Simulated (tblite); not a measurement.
Species: C5H9O (doublet state).
Numbering: `[CH2:1]=[C:2][O:3][CH:4]([CH3:5])[CH3:6]` (hydrogens: H7, H8 on C1; H9 on C4; H10, H11, H12 on C5; H13, H14, H15 on C6)

Geometry (GFN2-xTB, Å), atoms numbered from 1 in this order:
```xyz
15
C5H9O angstrom
C      2.6623   -0.2520   -0.2256
C      1.8351    0.5895   -0.7886
O      0.5621    0.7726   -0.9689
C     -0.3967    0.1767   -0.0545
C     -0.9037   -1.1265   -0.6611
C     -1.5158    1.1859    0.1525
H      2.3723   -1.2434    0.1238
H      3.7146   -0.0371   -0.1672
H      0.1199   -0.0239    0.8939
H     -1.3991   -0.9240   -1.6075
H     -0.0772   -1.8093   -0.8428
H     -1.6105   -1.6015    0.0148
H     -2.2597    0.7822    0.8342
H     -1.9886    1.4105   -0.8003
H     -1.1194    2.1083    0.5700
```

Method: GFN2-xTB as coded in tblite; computed harmonic values from a numerical Hessian at the method's own geometry, unscaled. The method is semi-empirical: single wavenumbers can be off by several per cent or more. One conformer, not necessarily the lowest. Open shells enter through the occupations alone, without spin polarisation, and single modes of such species can be off by tens of per cent.

Harmonic wavenumbers (cm⁻¹): 52.6, 156.3, 170.3, 208.7, 227.1, 329.4, 373.8, 430.5, 505.2, 560.7, 779.0, 806.5, 920.4, 942.8, 965.4, 971.3, 1087.0, 1135.9, 1148.9, 1177.9, 1287.9, 1311.3, 1385.1, 1395.3, 1405.9, 1472.0, 1481.3, 1484.5, 1496.0, 1741.4, 2881.1, 2893.3, 3033.9, 3040.4, 3043.2, 3043.9, 3046.8, 3048.7, 3109.4.

A = 6644, B = 2340, C = 1971 MHz; mass 85.065 u (most abundant isotopes); point group C1, symmetry number 1; spin multiplicity 2.

Task: Zero-point energy?

Result: Half the sum of the wavenumbers: 27276 cm⁻¹ = 326.29 kJ/mol.

Task: Entropy at 500 K, 1 bar (ideal gas, RRHO, classical rotation)?

Result: Translation 175.02, rotation 118.38, vibration 140.76, spin (R ln 2) 5.76: S = 439.9 J/(mol K).

Task: And Cp and H(500 K) − H(0)?

Result: Cp = 178.76 J/(mol K), of which vibrations give 145.50 (their classical limit is 39 R = 324.3); H(500 K) − H(0) = 53.74 kJ/mol without the zero-point energy, 37.11 from vibrations.

Task: Which modes carry the vibrational entropy at 500 K?

Result: 52.6 cm⁻¹: 24.02; 156.3 cm⁻¹: 15.03; 170.3 cm⁻¹: 14.33; 208.7 cm⁻¹: 12.68; 227.1 cm⁻¹: 12.00; 329.4 cm⁻¹: 9.06 J/(mol K); the other 33 give 53.64 together.

Task: Blend soft modes into free rotors: weight 1/[1 + (100 cm⁻¹/ν̃)⁴] for the oscillator and the rest for a rotor with moment μB/(μ + B), μ = h/(8π²ν), B = 10⁻⁴⁴ kg m². What vibrational entropy results?

Result: 133.24 J/(mol K) in place of 140.76, which changes −T·S at 500 K by +3.76 kJ/mol.

Task: What must be added to the electronic energy to get the Gibbs energy at 500 K and 1 bar?

Result: ZPE + [H(500 K) − H(0)] − T·S = 326.29 + 53.74 − 219.96 = 160.07 kJ/mol.

Task: How do the functions run with temperature in this model?

Result: 
```
 T (K)  S (J/(mol K))  Cp (J/(mol K))  H − H(0) (kJ/mol)  G − H(0) (kJ/mol)  ln q(vib)
   150          295.2            79.6               8.20             -36.08       1.76
   250          342.5           108.2              17.59             -68.04       3.53
298.15          362.8           122.5              23.14             -85.03       4.39
   400          403.0           152.4              37.15            -124.05       6.21
   600          474.6           201.2              72.77            -211.96       9.78
   900          566.2           250.5             141.10            -368.51      14.91
```

q(vib) and H(0) count from the zero-point level.

Hindered rotation and anharmonicity are outside this model. Other conformers, if any are populated, would add a mixing term that is left out. The structure is chiral; the term R ln 2 for an equal mix with its mirror image is left out.

Time and hardware: the GFN2-xTB harmonic vibrations run behind this (15 atoms in its input) took 0.24 s of wall time on one thread of Arm Neoverse V2. The host was shared with other jobs, which can slow a run.
